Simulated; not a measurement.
Input file:

```yaml
crystal:
  periodic: [false, false, false]
  atoms:
    - {symbol: Al, position_ang: [0.000000, 0.000000, -3.127100]}
    - {symbol: Ga, position_ang: [0.000000, 0.000000, -0.444100]}
    - {symbol: O, position_ang: [0.000000, 0.000000, 1.309800]}
    - {symbol: H, position_ang: [0.000000, 0.000000, 2.261400]}
basis:
  gaussian: {orbitals: cc-pVDZ}
total_charge: 1
magnetization: {spin_polarized: false, initial_magnetization: 2}
hamiltonian: {xc: pbe0}
correlation: {method: sc_nevpt2, electrons: outside_noble_gas, active_space: {window: {electrons: 4, orbitals: 4}}}
```

```sh
$ dft run in.yaml --threads 1 --pin off --events-out ev --progress --plain --max-ram 2393MiB
```

Question: What does the program do with this input?

Answer: Refused. The input was made wrong on purpose (active space on a functional), so the run isn't a sound calculation of what was asked.
```
Error: invalid value for `correlation.active_space`: it starts from restricted Hartree–Fock orbitals; set hamiltonian.xc: hf without magnetization.spin_polarized
```

Cost: the calculation behind this (4 atoms in its input) lasted 0.03 s of wall time on one thread of Arm Neoverse V2. The host was shared with other jobs. The program was a development build.
